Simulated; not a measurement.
Debugging a relaxed scan of one distance of C3H3 (charge +1), SMILES c1c[cH+]1 (unnamed code's Python interface).

The cells in order, each with its output:

```python
import dft as az
import numpy as np
```

```python
GEOMETRY = """
C    -0.56730   -0.51990   -0.30790
C    -0.17270    0.74710   -0.31460
C     0.80930   -0.25470   -0.50460
H    -1.18960   -0.95790    0.44830
H    -0.43400    1.46820    0.43550
H     1.55430   -0.48280    0.24330
"""
```

```python
system = az.Crystal.molecule()
for line in GEOMETRY.strip().splitlines():
    symbol, *xyz = line.split()
    system = system.atom(symbol, [float(v) for v in xyz])
```

```python
job = system.calculation()
job = job.basis(gaussian="def2-SVP")
job = job.functional("hf")
job = job.charge(1)
symbols = [site.symbol for site in system.cartesian_sites]
pairs = [(0, 1), (0, 2), (0, 3), (1, 2), (1, 4), (2, 5)]
print("held (A)   E (eV)        ", "  ".join(f"{symbols[i]}{i}-{symbols[j]}{j}" for i, j in pairs))
for length in [0.99, 1.08, 1.17, 1.3, 1.46]:
    summary = job.relax(constraints=[az.DistanceConstraint((2, 5), at=length)], force_tolerance=0.02, max_steps=60).run(cores=2).report
    xyz = np.array(summary["positions_ang"])
    print(f"{length:6.2f} {summary['free_energy_ev']:14.5f}  ", "  ".join(f"{np.linalg.norm(xyz[i] - xyz[j]):.3f}" for i, j in pairs))
```

    held (A)   E (eV)         C0-C1  C0-C2  C0-H3  C1-C2  C1-H4  C2-H5
    Traceback (most recent call last):
      File "<cell 4>", line 9, in <module>
        summary = job.relax(constraints=[az.DistanceConstraint((2, 5), at=length)], force_tolerance=0.02, max_steps=60).run(cores=2).report
                  ~~~~~~~~~~~~~~~~~~~~~~~~~~~~~~~~~~~~~~~~~~~~~~~~~~~~~~~~~~~~~~~~~~~~~~~~~~~~~~~~~~~~~~~~~~~~~~~~~~~~~~~~~^^^^^^^^^
    TypeError: Calculation.run() got an unexpected keyword argument 'cores'

Why does it end like this?

The fault: run() has no such keyword. The change:

```diff
--- before
+++ after
@@
 for length in [0.99, 1.08, 1.17, 1.3, 1.46]:
-    summary = job.relax(constraints=[az.DistanceConstraint((2, 5), at=length)], force_tolerance=0.02, max_steps=60).run(cores=2).report
+    summary = job.relax(constraints=[az.DistanceConstraint((2, 5), at=length)], force_tolerance=0.02, max_steps=60).run().report
     xyz = np.array(summary["positions_ang"])
```

Run as a notebook:

(earlier cells as before)

**Cell 4**
```python
job = system.calculation()
job = job.basis(gaussian="def2-SVP")
job = job.functional("hf")
job = job.charge(1)
symbols = [site.symbol for site in system.cartesian_sites]
pairs = [(0, 1), (0, 2), (0, 3), (1, 2), (1, 4), (2, 5)]
print("held (A)   E (eV)        ", "  ".join(f"{symbols[i]}{i}-{symbols[j]}{j}" for i, j in pairs))
for length in [0.99, 1.08, 1.17, 1.3, 1.46]:
    summary = job.relax(constraints=[az.DistanceConstraint((2, 5), at=length)], force_tolerance=0.02, max_steps=60).run().report
    xyz = np.array(summary["positions_ang"])
    print(f"{length:6.2f} {summary['free_energy_ev']:14.5f}  ", "  ".join(f"{np.linalg.norm(xyz[i] - xyz[j]):.3f}" for i, j in pairs))
```
Output:
```text
held (A)   E (eV)         C0-C1  C0-C2  C0-H3  C1-C2  C1-H4  C2-H5
DeckWarning: relax.constraints: the input's atoms, or those drawn, lie off the distances that are held; a relaxation that starts there is brought onto them ahead of its first SCF, by positions alone, [...]
  0.99    -3126.87463   1.350  1.350  1.082  1.350  1.082  0.990
  1.08    -3127.07274   1.351  1.351  1.082  1.351  1.082  1.080
  1.17    -3126.94103   1.351  1.351  1.081  1.351  1.081  1.170
  1.30    -3126.42420   1.352  1.350  1.082  1.350  1.082  1.300
  1.46    -3125.54692   1.352  1.351  1.082  1.351  1.082  1.460
```

Caveats:
- Total energies depend on the basis set; only differences at equal settings carry meaning.
- Warnings are shown shortened and without file and line.
- The energies are electronic: no zero-point or thermal terms, and the basis set is short of its limit.
- The whole script took 16 s on 1 thread of Arm Neoverse V1, with other jobs on the host, peak memory 0.17 GiB.
